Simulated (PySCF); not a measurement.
**Telling isomers of C3H5N3 apart by NMR**

[PySCF 2.14: PBE0-D3(BJ)/def2-SVP geometry; PBE0/pcSseg-1 with gauge-including orbitals; J: B3LYP/pcJ-1 (spin–dipole term left out of most H,H and C,H couplings); equivalent nuclei averaged; non-relativistic; isolated molecule; one conformer]

Referencing at the same level of theory: TMS for $^{1}$H (σ = 31.27 ppm) and $^{13}$C (σ = 184.41 ppm). Multiplet labels drop J under 1 Hz and among equivalent protons, and merge close values. Unscaled 3J(H,H) run several per cent high. Shifts are as computed. Against solution values, carbons near 30 ppm lie about +2 ppm off and those near 130 ppm about +5 ppm. Of 1309 compounds with measured shifts, 239 miss one by over three times the rms of a fit or turn the order of signals round; such compounds aren't used in these exercises. OH and NH positions are gas-phase values without hydrogen bonding to other molecules.

(1) Tabulate the signals of `Cc1cnn[nH]1`, `Cn1cncn1`, `Nc1cn[nH]c1` and their relative energies.

(2) What is the quickest way to tell Cn1cncn1 from Nc1cn[nH]c1?

(3) What is the quickest way to tell Cc1cnn[nH]1 from Cn1cncn1?

(4) What is the quickest way to tell Cc1cnn[nH]1 from Nc1cn[nH]c1?

Results:

(1) 
```json
{"SMILES": "Cc1cnn[nH]1", "carbon types": "1×C 1×CH 1×CH3", "δC": "135.6, 134.0, 9.2", "δH": "10.27 (br s, 1H), 7.42 (q, 1H), 2.38 (d, 3H)", "E rel. (kcal/mol)": "13.2"}
{"SMILES": "Cn1cncn1", "carbon types": "2×CH 1×CH3", "δC": "157.0, 146.9, 35.9", "δH": "7.82 (s, 1H), 7.69 (s, 1H), 3.75 (s, 3H)", "E rel. (kcal/mol)": "0.0"}
{"SMILES": "Nc1cn[nH]c1", "carbon types": "1×C 2×CH", "δC": "136.4, 131.1, 113.2", "δH": "8.46 (br s, 1H), 7.05 (s, 1H), 6.85 (s, 1H), 2.33 (br s, 2H)", "E rel. (kcal/mol)": "8.1"}
```

Energies are electronic energies at PBE0/pcSseg-1 on these geometries, without zero-point or thermal terms, each for the one conformer computed, which needn't be the lowest.

(2) Both give the same number of carbon signals, but DEPT or the intensities differ. The first has a methyl carbon bonded to N (CH3) at 35.9 ppm, the second an aromatic carbon bearing nitrogen (C) at 136.4 ppm. Their most deshielded carbons lie at 157.0 and 136.4 ppm. In the proton spectra the most deshielded non-exchanging signals are 7.82 (s, 1H) and 7.05 (s, 1H).

(3) Both give the same number of carbon signals, but DEPT or the intensities differ. The first has a substituted aromatic carbon next to a ring nitrogen (C) at 134.0 ppm, the second a methyl carbon bonded to N (CH3) at 35.9 ppm. Their most deshielded carbons lie at 135.6 and 157.0 ppm. In the proton spectra the most deshielded non-exchanging signals are 7.42 (q, J = 1.1 Hz, 1H) and 7.82 (s, 1H).

(4) Both give the same number of carbon signals, but DEPT or the intensities differ. The first has a methyl carbon on an aromatic ring (CH3) at 9.2 ppm, the second an aromatic CH next to a ring nitrogen at 113.2 ppm. Their most deshielded carbons lie at 135.6 and 136.4 ppm.

Wall times with 11 atoms in the input: PBE0/pcSseg-1 NMR shielding (3 runs), 9.2 to 14 s each; B3LYP/pcJ-1 indirect spin-spin coupling (3 runs), 30 to 33 s each. They ran on one thread of Arm Neoverse V1 (where recorded). This isn't a like-for-like benchmark. Some hosts were shared, so the times are rough.
